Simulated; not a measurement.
**Nudged elastic band run: C$_{3}$H$_{4}$ClN**

Input:

```yaml
crystal:
  periodic: [false, false, false]
  atoms:
    - { symbol: Cl, position_ang: [-1.122929, -2.481675, -0.820395] }
    - { symbol: C, position_ang: [-0.221377, -0.985571, -0.424848] }
    - { symbol: "N", position_ang: [1.018163, -0.668909, -0.818863] }
    - { symbol: C, position_ang: [0.826138, 0.67521, -0.008165] }
    - { symbol: C, position_ang: [-0.623262, 0.227917, 0.412962] }
    - { symbol: H, position_ang: [0.875456, 1.555251, -0.673456] }
    - { symbol: H, position_ang: [1.556261, 0.755435, 0.816478] }
    - { symbol: H, position_ang: [-1.449131, 0.837812, 0.00959] }
    - { symbol: H, position_ang: [-0.770818, 0.038331, 1.489496] }
magnetization:
  spin_polarized: true
basis:
  gaussian: { orbitals: STO-3G }
hamiltonian:
  xc: r2scan
  dispersion: d4
neb:
  order_check: false
  images: 8
  f_tol: 0.05
  max_iterations: 60
  climbing: false
  final_atoms:
    - { symbol: Cl, position_ang: [-1.47007879, -2.31231215, -0.6051811] }
    - { symbol: C, position_ang: [-0.5196335, -0.87044423, -0.16438039] }
    - { symbol: "N", position_ang: [0.49643619, -0.21492086, -1.03849818] }
    - { symbol: C, position_ang: [0.63473591, 0.7723338, 0.1777087] }
    - { symbol: C, position_ang: [-0.33998634, -0.12618642, 0.9519889] }
    - { symbol: H, position_ang: [0.27065939, 1.78898595, -0.06443154] }
    - { symbol: H, position_ang: [1.67704325, 0.80807595, 0.54837074] }
    - { symbol: H, position_ang: [-0.02117334, 0.29843595, -1.8228944] }
    - { symbol: H, position_ang: [-0.63950176, -0.190167, 2.00011627] }
  initial_path:
    images:
      - { positions_ang: [[-1.122929, -2.481675, -0.820395], [-0.221377, -0.985571, -0.424848], [1.018163, -0.668909, -0.818863], [0.826138, 0.67521, -0.008165], [-0.623262, 0.227917, 0.412962], [0.875456, 1.555251, -0.673456], [1.556261, 0.755435, 0.816478], [-1.449131, 0.837812, 0.00959], [-0.770818, 0.038331, 1.489496]] }
      - { positions_ang: [[-1.15389834, -2.43756769, -0.79489242], [-0.26595304, -0.96622854, -0.410875], [0.94057193, -0.62112765, -0.81954137], [0.80626716, 0.6910839, 0.00397857], [-0.63228262, 0.22487737, 0.4500474], [0.81765907, 1.58478462, -0.63506486], [1.54698634, 0.75767364, 0.808168], [-1.22594139, 0.70660716, -0.15285655], [-0.74490811, 0.01369819, 1.53383523]] }
      - { positions_ang: [[-1.18486769, -2.39346038, -0.76938984], [-0.31052908, -0.94688609, -0.39690201], [0.86298087, -0.5733463, -0.82021974], [0.78639631, 0.7069578, 0.01612215], [-0.64130324, 0.22183775, 0.4871328], [0.75986214, 1.61431824, -0.59667372], [1.53771168, 0.75991228, 0.79985801], [-1.00275178, 0.57540232, -0.31530311], [-0.71899822, -0.01093462, 1.57817445]] }
      - { positions_ang: [[-1.21583703, -2.34935307, -0.74388726], [-0.35510512, -0.92754363, -0.38292901], [0.7853898, -0.52556495, -0.82089811], [0.76652547, 0.7228317, 0.02826572], [-0.65032385, 0.21879812, 0.5242182], [0.7020652, 1.64385185, -0.55828257], [1.52843702, 0.76215091, 0.79154801], [-0.77956217, 0.44419748, -0.47774966], [-0.69308833, -0.03556743, 1.62251368]] }
      - { positions_ang: [[-1.24680637, -2.30524575, -0.71838468], [-0.39968116, -0.90820117, -0.36895601], [0.70779873, -0.4777836, -0.82157647], [0.74665463, 0.7387056, 0.0404093], [-0.65934447, 0.2157585, 0.5613036], [0.64426827, 1.67338547, -0.51989143], [1.51916237, 0.76438955, 0.78323801], [-0.55637256, 0.31299264, -0.64019622], [-0.66717843, -0.06020024, 1.6668529]] }
      - { positions_ang: [[-1.28537857, -2.28642766, -0.69447202], [-0.43282077, -0.89540931, -0.34001517], [0.64982909, -0.42734048, -0.84598038], [0.72538773, 0.74949714, 0.06106193], [-0.6278694, 0.17641367, 0.62119548], [0.57706865, 1.69935602, -0.45222205], [1.53258262, 0.77023855, 0.75344832], [-0.3977106, 0.25306197, -0.84380559], [-0.65258774, -0.0855889, 1.72358849]] }
      - { positions_ang: [[-1.33155363, -2.29289878, -0.67214929], [-0.45452395, -0.88916804, -0.29610647], [0.61148086, -0.37423557, -0.89410983], [0.70272477, 0.7552063, 0.09022362], [-0.55589864, 0.10076365, 0.70389383], [0.50046634, 1.72176351, -0.35527442], [1.56869777, 0.7796979, 0.70217893], [-0.30357628, 0.26440546, -1.0885778], [-0.64931624, -0.11173343, 1.79272043]] }
      - { positions_ang: [[-1.37772868, -2.2993699, -0.64982656], [-0.47622714, -0.88292677, -0.25219778], [0.57313264, -0.32113067, -0.94223928], [0.68006182, 0.76091547, 0.11938532], [-0.48392787, 0.02511363, 0.78659219], [0.42386402, 1.74417099, -0.25832679], [1.60481293, 0.78915725, 0.65090953], [-0.20944197, 0.27574896, -1.33335], [-0.64604475, -0.13787795, 1.86185238]] }
      - { positions_ang: [[-1.42390374, -2.30584103, -0.62750383], [-0.49793032, -0.8766855, -0.20828909], [0.53478441, -0.26802576, -0.99036873], [0.65739886, 0.76662463, 0.14854701], [-0.41195711, -0.05053639, 0.86929054], [0.34726171, 1.76657847, -0.16137917], [1.64092809, 0.7986166, 0.59964014], [-0.11530766, 0.28709245, -1.5781222], [-0.64277325, -0.16402247, 1.93098432]] }
      - { positions_ang: [[-1.47007879, -2.31231215, -0.6051811], [-0.5196335, -0.87044423, -0.16438039], [0.49643619, -0.21492086, -1.03849818], [0.63473591, 0.7723338, 0.1777087], [-0.33998634, -0.12618642, 0.9519889], [0.27065939, 1.78898595, -0.06443154], [1.67704325, 0.80807595, 0.54837074], [-0.02117334, 0.29843595, -1.8228944], [-0.63950176, -0.190167, 2.00011627]] }
```

Command:

```bash
$ dft run input.yaml --threads 1 --pin off --max-ram 2048MiB --backend cpu --events-out ev --progress --plain --runs-dir out
```

Output, in part (warnings, iteration lines, the closing report on the highest movable image, with atoms numbered from 0):

```
NEB end point (image 0): max|allowed force component| = 1.190e-2 eV/Å (the criterion of neb.relax_end_points is 1.000e-2)
NEB end point (image 9): max|allowed force component| = 1.292e-2 eV/Å (the criterion of neb.relax_end_points is 1.000e-2)
NEB iter   1: max|band force component| = 1.238e1 eV/Å  barrier→ = 8.4543 eV  barrier← = 7.5987 eV  Δτ_max = 0.1983 Å  (315 SCF iters)
NEB iter   2: max|band force component| = 3.935e0 eV/Å  barrier→ = 6.2594 eV  barrier← = 5.4038 eV  Δτ_max = 0.1971 Å  (277 SCF iters)
NEB iter   3: max|band force component| = 4.067e0 eV/Å  barrier→ = 5.5061 eV  barrier← = 4.6505 eV  Δτ_max = 0.0988 Å  (252 SCF iters)
NEB iter   4: max|band force component| = 1.737e0 eV/Å  barrier→ = 4.8905 eV  barrier← = 4.0349 eV  Δτ_max = 0.1201 Å  (249 SCF iters)
NEB iter   5: max|band force component| = 1.023e0 eV/Å  barrier→ = 4.7414 eV  barrier← = 3.8858 eV  Δτ_max = 0.0681 Å  (248 SCF iters)
NEB iter   6: max|band force component| = 7.332e-1 eV/Å  barrier→ = 4.7281 eV  barrier← = 3.8725 eV  Δτ_max = 0.0419 Å  (236 SCF iters)
NEB iter   7: max|band force component| = 4.075e-1 eV/Å  barrier→ = 4.7428 eV  barrier← = 3.8872 eV  Δτ_max = 0.2000 Å  (242 SCF iters)
NEB iter   8: max|band force component| = 8.896e-1 eV/Å  barrier→ = 4.9133 eV  barrier← = 4.0577 eV  Δτ_max = 0.0991 Å  (256 SCF iters)
NEB iter   9: max|band force component| = 2.625e-1 eV/Å  barrier→ = 4.7324 eV  barrier← = 3.8768 eV  Δτ_max = 0.0294 Å  (240 SCF iters)
NEB iter  10: max|band force component| = 1.581e-1 eV/Å  barrier→ = 4.7757 eV  barrier← = 3.9201 eV  Δτ_max = 0.0680 Å  (237 SCF iters)
NEB iter  11: max|band force component| = 1.878e-1 eV/Å  barrier→ = 4.7881 eV  barrier← = 3.9325 eV  Δτ_max = 0.0341 Å  (251 SCF iters)
NEB iter  12: max|band force component| = 3.707e-2 eV/Å  barrier→ = 4.7816 eV  barrier← = 3.9260 eV  Δτ_max = 0.0000 Å  (496 SCF iters)
Total energy: -16986.08785092 eV, -624.2272149374 hartree
Atom 0 at    -1.032618    -2.582189    -0.470098 Å, force     0.079348    -0.010782    -0.184966 eV/Å
Atom 1 at    -0.247098    -0.991360    -0.300610 Å, force     1.696347    -0.282823    -2.111734 eV/Å
Atom 2 at     0.575619    -0.272456    -1.193296 Å, force     2.667533    -2.651147     0.563441 eV/Å
Atom 3 at     0.772020     0.729592     0.077283 Å, force     0.369007    -0.147727    -0.366385 eV/Å
Atom 4 at    -0.598963     0.194262     0.554991 Å, force    -1.146514     1.820062    -2.381203 eV/Å
Atom 5 at     0.794584     1.813999    -0.134378 Å, force     0.209174    -0.131913    -0.325051 eV/Å
Atom 6 at     1.680849     0.397493     0.601227 Å, force    -0.011776    -0.018228     0.187583 eV/Å
Atom 7 at    -0.800416     0.446404    -0.732051 Å, force    -3.997947     1.328161     5.501787 eV/Å
Atom 8 at    -1.055476     0.218056     1.579731 Å, force     0.134828     0.094397    -0.883472 eV/Å
Dipole moment:    -0.072685     0.286243     0.326005 e Å
```

The forces met the threshold. Neighbouring images differ by up to 3.1 eV, so the band resolves the path poorly. No image climbed, so the highest image needn't sit at the top of the path. The orbitals stay closed-shell, which can raise the energy where a bond breaks towards radicals; this wasn't checked here. Limits of this set-up: minimal basis.

Final band (atoms are numbered from 1 in the order of the input):

```json
{"image": "0", "path coordinate (Å)": "0.00", "energy (kJ/mol)": "0.0", "C5–H8 (Å)": "1.10", "N3–H8 (Å)": "3.01"}
{"image": "1", "path coordinate (Å)": "0.43", "energy (kJ/mol)": "8.4", "C5–H8 (Å)": "1.10", "N3–H8 (Å)": "2.84"}
{"image": "2", "path coordinate (Å)": "0.87", "energy (kJ/mol)": "45.7", "C5–H8 (Å)": "1.10", "N3–H8 (Å)": "2.54"}
{"image": "3", "path coordinate (Å)": "1.30", "energy (kJ/mol)": "162.1", "C5–H8 (Å)": "1.12", "N3–H8 (Å)": "2.09"}
{"image": "4", "path coordinate (Å)": "1.74", "energy (kJ/mol)": "461.4", "C5–H8 (Å)": "1.33", "N3–H8 (Å)": "1.62"}
{"image": "5", "path coordinate (Å)": "2.17", "energy (kJ/mol)": "381.2", "C5–H8 (Å)": "1.70", "N3–H8 (Å)": "1.22"}
{"image": "6", "path coordinate (Å)": "2.61", "energy (kJ/mol)": "179.4", "C5–H8 (Å)": "2.18", "N3–H8 (Å)": "1.08"}
{"image": "7", "path coordinate (Å)": "3.04", "energy (kJ/mol)": "116.6", "C5–H8 (Å)": "2.51", "N3–H8 (Å)": "1.08"}
{"image": "8", "path coordinate (Å)": "3.48", "energy (kJ/mol)": "90.5", "C5–H8 (Å)": "2.71", "N3–H8 (Å)": "1.07"}
{"image": "9", "path coordinate (Å)": "3.91", "energy (kJ/mol)": "82.6", "C5–H8 (Å)": "2.83", "N3–H8 (Å)": "1.07"}
```

Time of the run: 4 min on 1 CPU thread of a shared host.
